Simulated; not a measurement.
Input file:

```yaml
crystal:
  periodic: [false, false, false]
  atoms:
    - {symbol: B, position_ang: [0.000000, -1.102278, -0.760213]}
    - {symbol: Si, position_ang: [0.000000, 0.151019, 0.792273]}
    - {symbol: B, position_ang: [0.000000, 0.594686, -1.102049]}
    - {symbol: H, position_ang: [0.000000, 1.236325, -2.101784]}
basis:
  gaussian: {orbitals: STO-3G}
magnetization: {spin_polarized: false, initial_magnetization: 3}
correlation: {method: sc_nevpt2, electrons: outside_noble_gas}
scf: {lower_state_search: off}
output: {forces: true}
```

```sh
$ dft run in.yaml --threads 1 --pin off --events-out ev --progress --plain --max-ram 2393MiB
```

**Question.** One thing in this input was set wrong on purpose, beside settings that are merely unusual. What is the gravest fault, and what does the program do?

**Answer.** Method needs an active space. How the run ends: refused.
```
Error: this correlation method needs an active space: name one as the reference
```

Cost: the CCSD(T)/STO-3G run behind this (4 atoms in its input) lasted 0.03 s of wall time on one thread of Arm Neoverse V2. The host was shared, so the time is rough. The program was a development build.
